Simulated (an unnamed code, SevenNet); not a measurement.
For cubic perovskite KNbO3 (cubic high-temperature phase), the machine-learned potential SevenNet-l3i5 (trained on PBE and PBE+U data) gives:

```
Quantity                           Value
------------------------------  --------
lattice constant a               4.057 Å
elastic constant C11             378 GPa
elastic constant C44            78.7 GPa
Voigt–Reuss–Hill shear modulus   103 GPa
```

Problem. What does HSE06 (plane waves, PAW; the unnamed code) give for the same quantities?

Solution. 
- lattice constant a: 3.981 Å (decreases by 1.9 %)
- elastic constant C11: 436 GPa (goes up by 15 %)
- elastic constant C44: 106 GPa (grows by 35 %)
- Voigt–Reuss–Hill shear modulus: 130 GPa (increases by 26 %)

Changes are worked out from the printed values.

Unless a cell is named, each level is at its own relaxed cell (SevenNet-l3i5 13.35, HSE06 12.62 Å³/atom).

Caveats: the relaxation could not lower the start's symmetry, so the cell can be a saddle point above a distorted one (SevenNet-l3i5, HSE06). The unnamed code's density-functional and Hartree–Fock values are scalar-relativistic unless marked +SOC, with PAW data made under PBE.
